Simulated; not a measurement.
Which isomer of H6OSi2+ gives these data?

These gas-phase data were calculated for one isomer of H6OSi2+ at PBE0-D3(BJ)/def2-SVP (harmonic, unscaled wavenumbers; equilibrium rotational constants with average atomic masses):

- rotational constants: 14.15, 3.114, 2.749 GHz
- all wavenumbers above 1500 cm⁻¹: 3829, 3733, 2319, 2310, 2288, 2271, 1606

Candidates:

(1) the doublet with the links of `[SiH2][OH+][SiH3]`
(2) the doublet with the links of `[OH2+][SiH2][SiH2]`

Problem. Which candidate do the data belong to?

Solution. Candidate (2). 2 modes lie between 3300 and 4000 cm⁻¹, one for each O–H bond, while (1) has 1.

The same quantities for all candidates:

|  | rotational constants (GHz) | wavenumbers above 1500 cm⁻¹ | E above the lowest, PBE0-D3(BJ)/def2-SVP (kcal/mol) |
| --- | --- | --- | --- |
| (1) | 24.83, 2.896, 2.713 | 3771, 2344, 2342, 2302, 2290, 2231 | 0.0 |
| (2) | 14.15, 3.114, 2.749 | 3829, 3733, 2319, 2310, 2288, 2271, 1606 | 10.1 |

Harmonic stretches to hydrogen usually lie a few per cent above observed fundamentals. Each candidate is one conformer. Open shells are spin-unrestricted. Programs: an electronic-structure code.

Cost: 4 timed runs behind this (inputs of 9 atoms) took 57 s to 4.5 min of wall time each, on one thread of Intel Xeon at 2.5 GHz (Skylake/Cascade Lake). Launch command: `dft run input.yaml --threads 1 --pin off --max-ram 2610MiB --events-out events.jsonl --progress --plain --runs-dir runs`. The hosts were shared, and the program was a development build.
